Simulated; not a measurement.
W₂O₃: competing structures

Level of theory: DFT PBE, scalar-relativistic, plane waves, PAW. All cells share a 420 eV cutoff and Γ-centred k meshes spaced at most 0.3 Å⁻¹ (0.19 for metals, 2π included).

All energies are static (0 K, no zero-point motion). Larger cells and other orderings weren't all tried, so the list isn't exhaustive. For metals, differences of a few meV/atom aren't resolved. No dispersion correction is applied, so the spacing between layers, chains or molecules is poorly fixed, and with it the volume and density (W2O3 R-3m, W2O3 P-3m1). Spin–orbit coupling is left out. 

```csv
#,started from,space group,atoms,V (Å³/atom),ΔE (meV/atom),gap on mesh (eV)
1,corundum type,R-3c (No. 167),10,10.8,0,0.00
2,"sites of a reported La2O3 cell, changed",P-62m (No. 189),5,11.3,335,0.03
3,"tetradymite type, changed",R-3m (No. 166),5,12.5,346,0.00
4,"A-type sesquioxide type, changed",P-3m1 (No. 164),5,12.7,454,1.00
```

The lowest structure: Space group R-3c (No. 167), trigonal, a = 4.649 Å, c = 17.322 Å. Around W lie 6 O at 2.08–2.15 Å; O has 4 W at 2.08–2.15 Å. Its energy against the elements is -1.49 eV/atom. Energies over the elements count from the lowest elemental structures computed at the same level (O₂ as a molecule), with no empirical corrections.

```xyz
10
Lattice="2.3243 1.3419 5.7741 -2.3243 1.3419 5.7741 0.0000 -2.6839 5.7741" Properties=species:S:1:pos:R:3 pbc="T T T"
W     0.0000    0.0000   14.4941
W     0.0000    0.0000   11.4893
W     0.0000    0.0000    2.8282
W     0.0000    0.0000    5.8330
O    -0.7892   -1.3419    7.2176
O     1.5568   -0.0125    7.2176
O    -0.7676    1.3544    7.2176
O     0.7892    1.3419   10.1047
O    -1.5568    0.0125   10.1047
O     0.7676   -1.3544   10.1047
```

The second: Space group P-62m (No. 189), hexagonal, a = 4.622 Å, c = 3.053 Å. W is coordinated by 6 O at 2.14 Å; around O lie 4 W at 2.14 Å.

Run times: 8 of the runs behind this took 3.5 s to 9.8 min of wall time each (median 89 s), on one thread of AMD EPYC 7R43 (Zen 3) or Intel Xeon Platinum 8259CL (Skylake/Cascade Lake), where recorded. Among them: PBE relaxation (2 atoms), 87 s; PBE cell relaxation (5 runs), 21 s to 9.8 min each. Launch command of the longest: `dft run input.yaml --threads 1 --pin off --max-ram 2560MiB --backend cpu --events-out ev --progress --plain --runs-dir out`. This isn't a like-for-like benchmark. Some hosts were shared with other jobs. The program was a development build.
